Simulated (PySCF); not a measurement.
Species: C4H3ClO.
Numbering: `[CH3:1][C:2]#[C:3][C:4](=[O:5])[Cl:6]` (hydrogens: H7, H8, H9 on C1)

Geometry (GFN2-xTB, Å), atoms numbered from 1 in this order:
```xyz
9
C4H3ClO angstrom
C     -1.2924   -0.3161    1.3041
C     -0.2846    0.0029    0.3329
C      0.5639    0.2781   -0.4787
C      1.5564    0.5734   -1.4375
O      2.0317    1.6157   -1.7424
Cl     2.0878   -0.9366   -2.2368
H     -1.6969    0.5955    1.7423
H     -2.0964   -0.8758    0.8271
H     -0.8561   -0.9311    2.0910
```

PySCF closed-shell single points with density fitting, gas phase. The input was altered on purpose; the results of an altered input aren't properties of the species above.

Q: What comes out at B97-2/def2-TZVPP with: at most 98 cycles, bond C1–C2 scaled by 3.0?

A: E = -666.4874 Eh; HOMO -5.84 eV, LUMO -4.95 eV (gap 0.89 eV), in 29 cycles. The distance C1···C2 goes from 1.436 to 4.307 Å, the nuclear repulsion from 237.37 to 322.88 Eh. Only C2 was moved, along that bond; its nearest neighbour is now C4 at 0.254 Å. The response step found this closed-shell solution unstable or close to it.

Coordinates of the altered input:
```
atom  x, y, z in Å
C1    -1.2924   -0.3161    1.3041
C2     1.7310    0.6407   -1.6096
C3     0.5639    0.2781   -0.4787
C4     1.5564    0.5734   -1.4375
O5     2.0317    1.6157   -1.7424
Cl6    2.0878   -0.9366   -2.2368
H7    -1.6969    0.5955    1.7423
H8    -2.0964   -0.8758    0.8271
H9    -0.8561   -0.9311    2.0910
```

Q: What comes out at PBE0/pcseg-1 with: at most 92 cycles, all coordinates scaled by 1.03?

A: E = -689.0987 Eh; HOMO -8.41 eV, LUMO -2.48 eV (gap 5.93 eV), in 11 cycles. The distance C1···C2 goes from 1.436 to 1.479 Å, the nuclear repulsion from 237.37 to 230.46 Eh (it goes as one over the scale factor).

Wall time of the runs with 9 atoms in the input: PBE0/pcseg-1 indirect spin-spin coupling, 24 s; B97-2/def2-TZVPP indirect spin-spin coupling, 1.8 min. They ran on one thread of Arm Neoverse N1. The times give a sense of scale, and aren't a controlled comparison. The hosts were shared, so the times are rough.
